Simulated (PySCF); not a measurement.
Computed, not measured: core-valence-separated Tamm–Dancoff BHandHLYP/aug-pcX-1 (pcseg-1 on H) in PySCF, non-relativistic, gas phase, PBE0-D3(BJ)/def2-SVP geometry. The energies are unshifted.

Main lines of an unknown, eV (oscillator strength): C K: 284.8 (0.084), 285.3 (0.009), 285.5 (0.016), 285.9 (0.017), 286.0 (0.030); N K: 399.9 (0.027), 400.1 (0.023), 403.2 (0.012). Listed: the first five lines at most of each edge with a tenth or more of its strongest line's intensity; roots within 0.03 eV on the same or equivalent atoms are summed. Only the lowest roots were sought, and the top ones are left out.

Question: Which candidate gives them?
A. `O1CCNCC1`
B. `O=CNCCC`
C. `CC(C)C(N)=O`

Answer: B. 

- `CCCNC=O`: C K: 284.8 (0.084), 285.3 (0.009), 285.5 (0.016), 285.9 (0.017), 286.0 (0.030); N K: 399.9 (0.027), 400.1 (0.023), 403.2 (0.012). First C line listed at 284.8 eV, hole on the amide carbonyl carbon (1s→π*); first N line listed at 399.9 eV, hole on the amide nitrogen.
- `CC(C)C(N)=O`: C K: 284.8 (0.086), 285.3 (0.010), 285.4 (0.010), 285.7 (0.020), 286.0 (0.027); N K: 399.9 (0.012), 400.2 (0.022), 400.9 (0.034), 402.2 (0.006), 402.9 (0.006). First C line listed at 284.8 eV, hole on the amide carbonyl carbon (1s→π*); first N line listed at 399.9 eV, hole on the amide nitrogen.
- `C1COCCN1`: C K: 286.1 (0.042), 286.7 (0.044), 286.7 (0.058), 287.2 (0.062), 287.3 (0.019); N K: 399.5 (0.021), 401.0 (0.002), 401.2 (0.002), 401.7 (0.010), 401.9 (0.009). First C line listed at 286.1 eV, hole on the sp3 carbon bound to nitrogen; first N line listed at 399.5 eV, hole on the secondary amine nitrogen.

One conformer each; other structures than these candidates weren't tested.

Conformer computed: `[CH3:1][CH2:2][CH2:3][NH:4][CH:5]=[O:6]`: C1–C2–C3–N4 -60°, C2–C3–N4–C5 106°, C3–N4–C5–O6 2°.

Cost: 3 timed runs behind this (inputs of 15 atoms) needed 19 to 34 s of wall time each, on one thread of various Arm Neoverse processors. The hosts were shared with other jobs, which can slow a run.
